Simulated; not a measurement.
A run for the program: R-CCSD(T)/aug-cc-pV(D+d)Z on CH5N (SMILES CN) with ghost functions, monomers drawn apart or pushed together. Files ending in .json are basis or fitting sets from the Basis Set Exchange.

Input:
```yaml
crystal:
  periodic: [false, false, false]
  atoms:
    - {symbol: C, position_ang: [-0.16500599, 0.54779220, 4.00790730]}
    - {symbol: N, position_ang: [0.38454518, -0.72090090, 3.53336939]}
    - {symbol: H, position_ang: [-1.18286534, 0.65928747, 3.63160504]}
    - {symbol: H, position_ang: [0.42157687, 1.36872353, 3.59309057]}
    - {symbol: H, position_ang: [-0.19017997, 0.66409190, 5.09993238]}
    - {symbol: H, position_ang: [-0.15177804, -1.50434207, 3.88517395]}
    - {symbol: H, position_ang: [1.33880263, -0.84465638, 3.84835337]}
basis:
  gaussian:
    orbitals: aug-cc-pV_D+d_Z.json
    ghost_atoms:
      - {symbol: Cl, position_ang: [0.01282134, -0.03239786, 0.03733617]}
      - {symbol: H, position_ang: [-0.19402294, 0.39193643, -1.15764732]}
magnetization: {spin_polarized: false}
correlation: {method: ccsd_t, electrons: outside_noble_gas}
scf: {lower_state_search: off}
```

Give the final energy of this run.

-95.6135 hartree (reference determinant -95.2308, T1 diagnostic 0.009).

How many basis functions does it have, and what does it roughly cost on one machine?

132 functions; very roughly 15 core-seconds.
